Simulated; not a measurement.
Rock-salt TiN, treated with PBE0-D3(BJ) (PAW).

Output (set-up and result lines):

```
WARN output.stress: scf.exx.energy_threshold = 1e-6 eV is looser than the 2e-8 eV advised for a stress under a hybrid functional (1e-8 eV for each atom of the …
Crystal: 2 atoms, lattice volume = 18.667 Å³
Basis set: ecut = 460 eV, 411 PW (Γ), exchange–correlation on 48×48×48 points (8 copies of the dense FFT grid, shifted against one another)
Bands: 13, of which v1, the nominal top of the filled ones, is band 9 counted from 1 (8 counted from 0)
Symmetry: 48 space group operations
Space group: Fm-3m (ITA 225), of the structure as read, at distance tolerance 2.7e-5 Å
k-points: 72 of 1728
Functional: x = pbe(κ = 0.804, μ = 0.2195149727645171), c = pbe(β = 0.06672455060314922), warm-up for x = 0.75 pbe(κ = 0.804, μ = 0.2195149727645171) + 0.25 exact, c = pbe(β = 0.06672455060314922)
SCF iter   1: F=—  HF=-2888.141784 eV  |F-HF|=—  |Δ(HF+E_count)|=         —  Δρ=1.21e-3  dr2=4.39e-5
SCF iter   2: F=—  HF=-2888.142198 eV  |F-HF|=—  |Δ(HF+E_count)|=   4.14e-4  Δρ=7.08e-4  dr2=2.55e-5
  ...
SCF 1 converged in 6 iterations: F = -2888.142257 eV  dr2 = 1.24e-11
Crystal: 2 atoms, lattice volume = 18.667 Å³
Initial density: handed on by an earlier stage of this run
Functional: x = 0.75 pbe(κ = 0.804, μ = 0.2195149727645171) + 0.25 exact, c = pbe(β = 0.06672455060314922)
  ...
Crystal: 2 atoms, lattice volume = 18.667 Å³
SCF 3 converged in 6 iterations: F = -2887.780052 eV  dr2 = 1.76e-10
Crystal: 2 atoms, lattice volume = 18.667 Å³
Crystal: 2 atoms, lattice volume = 18.667 Å³
SCF 5 converged in 10 iterations: F = -2887.780934 eV  dr2 = 1.90e-11
Crystal: 2 atoms, lattice volume = 18.667 Å³
SCF 6 converged in 3 iterations: F = -2887.780935 eV  dr2 = 2.07e-11
Crystal: 2 atoms, lattice volume = 18.667 Å³
Crystal: 2 atoms, lattice volume = 18.667 Å³
SCF 8 converged in 3 iterations: F = -2887.780935 eV  dr2 = 1.00e-10
Crystal: 2 atoms, lattice volume = 18.667 Å³
Crystal: 2 atoms, lattice volume = 18.667 Å³
Crystal: 2 atoms, lattice volume = 18.667 Å³
SCF 11 converged in 4 iterations: F = -2887.780935 eV  dr2 = 3.00e-11
Crystal: 2 atoms, lattice volume = 18.667 Å³
SCF iter   1: F=—  HF=-2887.780935 eV  |F-HF|=—  |Δ(HF+E_count)|=         —  Δρ=5.27e-7  dr2=4.29e-11
SCF iter   2: F=-2887.780935 eV  HF=-2887.780935 eV  |F-HF|=7.73e-12  |Δ(HF+E_count)|=  1.36e-11  Δρ=2.49e-7  dr2=9.18e-12
SCF 12 converged in 2 iterations: F = -2887.780935 eV  dr2 = 9.18e-12
Free energy (F): -2887.780935 eV
Internal energy: -2887.779320 eV  (E = F + TS)
E sigma→0 (E₀):  -2887.780128 eV
Fermi energy:    17.876718 eV
--- Forces (eV/Å), atoms counted from 1 ---
  atom   1  Ti    -0.00000000    -0.00000000     0.00000000
  atom   2  N      0.00000000    -0.00000000     0.00000000
--- Stress (GPa, compression-positive) ---
      -10.378508       0.000000       0.000000
       -0.000000     -10.378508      -0.000000
       -0.000000      -0.000000     -10.378508
  P = ⅓ Tr σ = -10.3785 GPa (-103.785 kbar)
```

Problem. Write an input file that could have produced this run (the log leaves some choices open).

Solution. This is not unique; one that fits is 
Input:
```yaml
crystal:
  lattice:
    - [0.0, 2.1054781284, 2.1054781284]
    - [2.1054781284, 0.0, 2.1054781284]
    - [2.1054781284, 2.1054781284, 0.0]
  atoms:
    - { symbol: Ti, position: [0.0, 0.0, 0.0] }
    - { symbol: N, position: [0.5, 0.5, 0.5] }
basis:
  ecutwfc: 460
  ecutrho_ratio: 4
  xc_grid: 2
kpoints:
  mp_grid: { grid: [12, 12, 12] }
hamiltonian:
  xc: pbe0
  dispersion: d3bj
  pseudopotentials: { kind: paw }
scf:
  occupations: { method: fermi_dirac, width: 0.05 }
  convergence: { dr2_threshold: 0.0000000002 }
output:
  forces: true
  stress: true
  eigenvalues: true
```

The cell is one volume of an energy–volume scan, off the minimum.

The PAW data were made under PBE.

Note: the run has no spin polarisation, so it can have missed a magnetic state. Note: the run warned that the count of filled bands differs between k points.

The program is a quantum-chemistry and plane-wave code.
